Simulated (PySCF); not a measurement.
Gas-phase reaction: t-C2H2Cl2 + 2 CH2 ⇌ 2 C2H3Cl

Method: PySCF energies plus ideal-gas RRHO corrections (1 bar). † marks an energy on the PBE0/def2-TZVP geometry and frequencies; other levels use their own. MP2 and CCSD(T) freeze the core. Open shells (unrestricted): CH2 (multiplicity 3); the rest are closed-shell singlets. B3LYP is the form with VWN-RPA correlation. MP2 isn't extrapolated to the basis-set limit. CCSD(T) isn't extrapolated to the basis-set limit.

| level | ΔH°(298 K), kJ |
|---|---|
| B3LYP/def2-TZVP† | … |
| BLYP/def2-TZVP† | -735 |
| CCSD(T)/def2-SVP† | -700 |
| M06-2X/def2-TZVP† | -721 |
| MP2/def2-TZVPP† | -734 |
| PBE/def2-SVP | -749 |
| PBE/def2-TZVP† | … |
| PBE0/def2-QZVP† | … |
| LDA/def2-TZVP† | -845 |
| ωB97M-V/def2-TZVP† | … |
| ωB97X-V/def2-TZVP† | -750 |

Task: Complete the blanks.

Result: 
- B3LYP/def2-TZVP†, ΔH°(298 K), kJ: -727
- PBE/def2-TZVP†, ΔH°(298 K), kJ: -742
- PBE0/def2-QZVP†, ΔH°(298 K), kJ: -717
- ωB97M-V/def2-TZVP†, ΔH°(298 K), kJ: -743
